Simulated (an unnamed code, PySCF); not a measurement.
Breaking the C1–H3 bond in C2H4 (SMILES C=C) (multiplicity 1 held, fragments rigid). Energies count from the point at 1.083 Å.
Geometry at that point (charge 0, multiplicity 1):
```xyz
6

C     -0.662    -0.005    -0.018
C      0.662     0.005     0.018
H     -1.239     0.912    -0.008
H     -1.224    -0.930    -0.061
H      1.239    -0.912     0.008
H      1.224     0.930     0.061
```

Restricted levels (R-, RO-) in cc, def2 and unpolarised 6-31G sets keep to the state of the molecule at rest. U- levels take the lowest unrestricted solution at each point, which mixes spins at long bonds. Active spaces are followed from a long bond inwards. Levels need not reach the same state.

Cores are frozen in the correlated methods. Rows in 6-31G* carry no dispersion term and start afresh at each structure (6-31G* with six Cartesian d functions).

Run with the unnamed code (Gaussian orbitals); PySCF for 6-31G* rows. Values without a source in brackets are computed.

Energies in kJ/mol.

```
R (Å)  U-r2SCAN/cc-pVTZ  U-B3LYP/6-31G*  R-MP2/cc-pVTZ  FIC-MRCISD+Q on CASSCF(2,2)/cc-pVTZ
-----  ----------------  --------------  -------------  -----------------------------------
0.867               123             131            123                                  124
0.975                25              27             24                                   24
1.083                 0               0              0                                    0
1.192                16              15             17                                   16
1.300                53              52             57                                   54
1.463               125             124            133                                  126
1.625               202             201            214                                  202
1.896               319             319            339                                  311
2.167               399             410            440                                  391
2.492               444             462            531                                  449
2.925               469             488            606                                  483
3.467               479             497            641                                  495
```

Doubts at one or more of the structures used: a spin-contaminated determinant (U-r2SCAN/cc-pVTZ, U-B3LYP/6-31G*); a restricted determinant that unrestricted orbitals would lower (R-MP2/cc-pVTZ).

The unnamed code is a first-principles code.
